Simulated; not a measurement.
**C2H3O2 (charge -1): rigid torsion scan in Python**

The task is a rigid torsion scan, for C2H3O2 (charge -1).

Computed with an electronic-structure code, driven from Python. Level of theory: CAM-B3LYP/def2-SVP.

### 1 The system

Bond lengths: C1–C2 1.586 Å, C2–O3 1.239 Å, C2–O4 1.239 Å, C1–H5 1.089 Å, C1–H6 1.089 Å, C1–H7 1.090 Å. Angles: C1–C2–O3 115.5°, C1–C2–O4 115.6°, O3–C2–O4 128.9°, C2–C1–H5 110.3°, C2–C1–H6 110.1°, C2–C1–H7 108.5°, H5–C1–H6 110.2°, H5–C1–H7 108.9°, H6–C1–H7 108.7°.

The script holds or builds the structure itself.

### 2 The code

Input file c2h3o2.py:

```python
"""Energy of C2H3O2(-) as one group turns about a bond."""

import dft as az
from ase import Atoms

atoms = Atoms(["C", "C", "O", "O", "H", "H", "H"], positions=[
    (-0.3479, 0.55551, -0.16318),
    (0.48328, -0.74186, 0.21288),
    (0.86382, -0.80843, 1.39047),
    (0.65334, -1.55468, -0.70711),
    (-0.27492, 0.75461, -1.23144),
    (0.01601, 1.4108, 0.40426),
    (-1.39362, 0.38405, 0.09412),
])

# start the scan from a relaxed geometry
first = az.Crystal.molecule_from_ase(atoms).calculation()
first = first.basis(gaussian="def2-SVP")
first = first.functional("cam_b3lyp")
first = first.charge(-1).relax(force_tolerance=0.02, max_steps=80)
atoms.positions = first.run(threads=1).report["positions_ang"]

start = atoms.get_dihedral(4, 0, 1, 2)
energies = {}
for turn in range(0, 360, 40):
    turned = atoms.copy()
    turned.set_dihedral(4, 0, 1, 2, start + turn, indices=[1, 2, 3])
    model = (
        az.Crystal.molecule_from_ase(turned).calculation()
        .basis(gaussian="def2-SVP")  # the orbital basis, by name
        .functional("cam_b3lyp")
        .charge(-1)
    )
    energies[round((start + turn) % 360)] = model.run(threads=1).report["free_energy_ev"]
floor = min(energies.values())
print("dihedral H4-C0-C1-O2 (deg)   E - E(min) (eV)")
for angle, e in sorted(energies.items()):
    print(f"{angle:8d} {(e - floor):14.3f}  " + "#" * int(30 * (e - floor) / max(max(energies.values()) - floor, 1e-9)))
```

### 3 The calls as engine input

The package turns the script's settings into the engine's input (first run):

```yaml
crystal:
  periodic: [false, false, false]
  atoms:
    - { symbol: C, position_ang: [-0.3479, 0.55551, -0.16318] }
    - { symbol: C, position_ang: [0.48328, -0.74186, 0.21288] }
    - { symbol: O, position_ang: [0.86382, -0.80843, 1.39047] }
    - { symbol: O, position_ang: [0.65334, -1.55468, -0.70711] }
    - { symbol: H, position_ang: [-0.27492, 0.75461, -1.23144] }
    - { symbol: H, position_ang: [0.01601, 1.4108, 0.40426] }
    - { symbol: H, position_ang: [-1.39362, 0.38405, 0.09412] }
basis:
  gaussian:
    orbitals: def2-SVP
hamiltonian:
  xc: cam_b3lyp
total_charge: -1.0
relax:
  f_tol: 0.02
  max_steps: 80
```

### 4 The run

Run with:

```
$ python c2h3o2.py
```

Log:

```text
dihedral H4-C0-C1-O2 (deg)   E - E(min) (eV)
      37          0.015  ###################
      77          0.023  ##############################
     117          0.011  #############
     157          0.000
     197          0.012  ##############
     237          0.023  #############################
     277          0.015  ##################
     317          0.008  ##########
     357          0.006  #######
```

Run time: 28 s. Hardware: 1 thread of Arm Neoverse V1, shared host; peak memory 0.21 GiB.

Lines on the test bed's own set-up are left out of the output.

### 5 How the relaxation of run 0 went

Step by step:

```csv
step,energy from step 1 (eV),largest force component (eV/Å)
1,0.0000,0.6638
2,-0.0028,0.7147
3,-0.0161,0.2772
4,-0.0180,0.1153
5,-0.0184,0.0467
6,-0.0185,0.0100
```

Step 1 is the start.

Before: Bond lengths: C1–C2 1.586 Å, C2–O3 1.239 Å, C2–O4 1.239 Å, C1–H5 1.089 Å, C1–H6 1.089 Å, C1–H7 1.090 Å. Angles: C1–C2–O3 115.5°, C1–C2–O4 115.6°, O3–C2–O4 128.9°, C2–C1–H5 110.3°, C2–C1–H6 110.1°, C2–C1–H7 108.5°, H5–C1–H6 110.2°, H5–C1–H7 108.9°, H6–C1–H7 108.7°.

After: Bond lengths: C1–C2 1.568 Å, C2–O3 1.246 Å, C2–O4 1.245 Å, C1–H5 1.102 Å, C1–H6 1.102 Å, C1–H7 1.105 Å. Angles: C1–C2–O3 115.0°, C1–C2–O4 115.3°, O3–C2–O4 129.7°, C2–C1–H5 111.4°, C2–C1–H6 110.9°, C2–C1–H7 108.9°, H5–C1–H6 110.5°, H5–C1–H7 107.8°, H6–C1–H7 107.2°.

Run 0 is this relaxation; the runs after it count from 1.

### 6 The runs side by side

One row for each of the 9 runs:

```
run  turn (°)  energy from run 1 (eV)  SCF cycles  CPU time (s)
  1         0                  0.0000          16           1.4
  2        40                  0.0116          16           1.4
  3        80                  0.0227          16           1.4
  4       120                  0.0146          16           1.4
  5       160                  0.0079          16           1.4
  6       200                  0.0062          16           1.4
  7       240                  0.0149          16           1.4
  8       280                  0.0235          16           1.4
  9       320                  0.0108          16           1.4
```

### 7 Summary of results

| quantity | value |
| --- | --- |
| runs compared | 9 |
| range of energy | 0.023 eV |
| lowest point, turn (°) | 0 |

What this shows: The lowest point lies at a turn of 0°, the highest 0.023 eV (2.3 kJ/mol) above it at 280°. The grid can miss the true lowest and highest points, and the rest of the molecule is held rigid. Run 0: The relaxation took 5 moves; the largest shift is 0.019 Å, of atom 1 (C). The scan is rigid and the energies are electronic, in a modest basis. With rigid groups the curve can differ much from the relaxed path, the start wasn't checked as a minimum of this torsion, and equivalent turns needn't return to the same energy. Anions want diffuse functions, which this basis lacks.
